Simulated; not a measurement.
Wall time of one geometry of benzene (C₆H₆) on 8 threads on AMD EPYC 9R45. Gaussian bases, the program's default integral fits, an otherwise idle machine; small jobs can leave threads idle. Runs that failed, didn't converge or took under half a second are not listed.

```csv
level/basis,basis functions,asked for,time
PBE/def2-TZVPD,276,energy and forces,0.50 s
PBE0/def2-TZVP,222,energy and forces,0.68 s
CCSD/cc-pVDZ,114,energy,0.68 s
r2SCAN/def2-TZVPD,276,energy and forces,0.70 s
RPA@PBE/cc-pVTZ,264,energy,0.84 s
PBE0/def2-TZVPD,276,energy and forces,1.0 s
B2PLYP/def2-TZVPD,276,energy,1.0 s
B3LYP/def2-TZVPD,276,energy and forces,1.0 s
HF/def2-TZVPD,276,energy and forces,1.1 s
CCSD(T)/cc-pVDZ,114,energy,1.1 s
HSE06/def2-TZVPD,276,energy and forces,1.2 s
wB97X-V/def2-TZVPD,276,energy and forces,1.6 s
wB97M-V/def2-TZVPD,276,energy and forces,1.8 s
PBE0/cc-pVQZ,510,energy and forces,2.5 s
CCSD/cc-pVTZ,264,energy,8.8 s
CCSD(T)/cc-pVTZ,264,energy,24 s
```
